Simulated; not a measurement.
Input for the program: R-wB97X-V/def2-TZVPPD on C2H4 (SMILES C=C) with ghost functions. Files ending in .json are basis or fitting sets from the Basis Set Exchange.

Input:
```yaml
crystal:
  periodic: [false, false, false]
  atoms:
    - {symbol: C, position_ang: [0.40942645, 0.55153586, -0.32883006]}
    - {symbol: C, position_ang: [-0.13505697, -0.61369184, -0.01149816]}
    - {symbol: H, position_ang: [1.48203390, 0.70262540, -0.31143485]}
    - {symbol: H, position_ang: [-0.19496967, 1.40264911, -0.61852531]}
    - {symbol: H, position_ang: [-1.20767617, -0.76484229, -0.02834837]}
    - {symbol: H, position_ang: [0.46917994, -1.46471260, 0.27883128]}
basis:
  gaussian:
    orbitals: def2-TZVPPD.json
    ghost_atoms:
      - {symbol: H, position_ang: [-0.34412109, 0.11184347, 2.94464771]}
      - {symbol: H, position_ang: [-0.48072203, 0.07509845, 3.67589353]}
hamiltonian:
  xc: {name: wB97X-V}
scf: {lower_state_search: off}
```

It printed:

```
WARN dft: RAYON_NUM_THREADS=1 ignored (pool sized by the plan → 1); use --threads N
Functional definition: wB97X-V
these checks for a lower state are left out or cut short: stability, starts, cluster_reference, orbital_swaps, neighbouring_geometries, increment
integrals: 0.06 GiB planned
688 factors; their error is unknown
integrals: 0.09 GiB planned
250 factors; integrals over basis functions are off by at most 3.4e-5 eV
mean field: 0.74 GiB planned
mean field evaluation 1: about -2136.3355 eV, gradient 3.1e1 eV
mean field evaluation 2: about -2137.6582 eV, gradient 2.0e1 eV
mean field evaluation 4: about -2138.5548 eV, gradient 9.7e-2 eV
mean field evaluation 8: about -2138.5467 eV, gradient 9.0e-4 eV
mean field -2138.54667537 eV, -78.5901407609 hartree, gradient 9.1e-6 eV, S^2 0.000000; 0 other end points of the search recorded, 0 dependent functions left out
reference -2138.54667378 eV, -78.5901407023 hartree; 8, 8 occupied and 168, 168 virtual orbitals, 688 factors
Total energy: -2138.54667378 eV, -78.5901407023 hartree
Checks for a lower state left out: stability, starts, cluster_reference, orbital_swaps, neighbouring_geometries, increment
```

The calculation finished and met its thresholds.

Cost: about 1.1 core-seconds (a rough figure).
